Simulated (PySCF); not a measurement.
C₂H₃Cl₂ (doublet state).
SMILES with atom numbers: `[CH2:1][CH:2]([Cl:3])[Cl:4]` (hydrogens: H5, H6 on C1; H7 on C2)

Geometry (GFN2-xTB, Å), atoms numbered from 1 in this order:
```
atom  x, y, z in Å
C1    -0.907   -0.175   -0.034
C2     0.458    0.131    0.228
Cl3    0.883    1.822   -0.027
Cl4    1.519   -0.879   -0.998
H5    -1.452    0.360   -0.788
H6    -1.346   -1.051    0.404
H7     0.848   -0.202    1.188
```

Computed geometry: GFN2-xTB, gas phase. This method treats the open shell by occupation alone, without spin polarisation.

Masses are those of the commonest isotopes; rigid-rotor values at the optimised geometry. The values belong to one conformer with, in the numbering `[CH2:1][CH:2]([Cl:3])[Cl:4]`, H–C1–C2–Cl3 32° and -159°.

**Question.** Give the principal moments of inertia and the rotational constants in cm⁻¹.

**Answer.** Ia = 74.14, Ib = 158.52, Ic = 218.93 u·Å²; 505379 MHz·u·Å²/I gives 6817, 3188 and 2308 MHz, that is A = 0.22739, B = 0.10634, C = 0.07700 cm⁻¹.

**Question.** What kind of rotor is it?

**Answer.** An asymmetric top: κ = (2 × 3188 − 6817 − 2308)/(6817 − 2308) = -0.61.

**Question.** What does the inertial defect say?

**Answer.** Not planar: Δ = Ic − Ia − Ib = -13.72 u·Å². For a rigid frame Δ = −2 Σ m c², so Σ m c² = 6.86 u·Å² lies off the ab plane: 3.86 from hydrogen and 3.01 from heavier atoms. The atom farthest from that plane is 1.53 Å away.

**Question.** Give the other two planar moments, Paa and Pbb, and the rms extents of the mass along the axes.

**Answer.** Paa = Σ m a² = (Ib + Ic − Ia)/2 = 151.66 and Pbb = Σ m b² = (Ia + Ic − Ib)/2 = 67.27 u·Å². With the mass M = 96.96 u, the rms extents √(P/M) along a, b and c are 1.25, 0.83, 0.27 Å.

For this open shell read J as N, the rotation without spin; fine and hyperfine splittings come on top. GFN2-xTB frequencies: not computed here. No vibrational averaging or centrifugal distortion is included, and the geometry carries the error of its method.

The run behind this (7 atoms in its input) took 16 s of wall time on one thread (processor not recorded).
